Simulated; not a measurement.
`CC(O)(O)F` + `CCCCCC` → `CCCC(C)CC` + `OC(O)F`  (formal exchange of groups at a C–C bond)

Gas-phase electronic energies from the program, PBE0-D4/def2-TZVP geometries. CBS: MP2 limit from def2 TZ/QZ plus the TZ coupled-cluster correction, frozen cores. DFT in def2-TZVPP. B3LYP here is the variant with VWN-RPA as its local correlation; programs differ in this. Each species was taken in one conformer, which may not be the lowest.

Q: Is it downhill or uphill in electronic energy at CCSD(T)/CBS, and by how much? (Estimate.)

A: the program gave: Uphill: ΔE = +5.7 kcal/mol.

Q: What do these levels give: PBE0-D4, B3LYP-D4, ωB97X-V, ωB97M-V, B2PLYP, r2SCAN, B3LYP, HF/def2-TZVPP, MP2/def2-TZVPP, HF/CBS(def2), MP2/CBS(def2), CCSD/CBS(def2)? (Estimate.)

A: The calculation gave: PBE0-D4 5.8, B3LYP-D4 6.1, ωB97X-V 6.5, ωB97M-V 6.5, B2PLYP 5.8, r2SCAN 6.9, B3LYP 6.1, HF/def2-TZVPP 6.2, MP2/def2-TZVPP 5.1, HF/CBS(def2) 6.2, MP2/CBS(def2) 5.4, CCSD/CBS(def2) 5.8 kcal/mol.

Largest T1 diagnostic among the species: 0.011.

In def2-TZVPP, CCSD(T) changes the Hartree–Fock value by −0.8 kcal/mol (the triples alone add −0.1 kcal/mol) and MP2 changes it by −1.1 kcal/mol.

Wall-clock times of runs on species here (7 to 23 atoms): PBE0-D4/def2-TZVPP single point (4 runs), 1.6 to 4 s each on 2 to 4 threads, plus one NVIDIA H100 GPU for 2 of the runs; PBE0-D4/def2-TZVP vibrational analysis, 60 s on 2 threads. They ran on various AMD EPYC and Arm Neoverse processors (where recorded). Some hosts and some GPUs were shared, and the program was a development build.
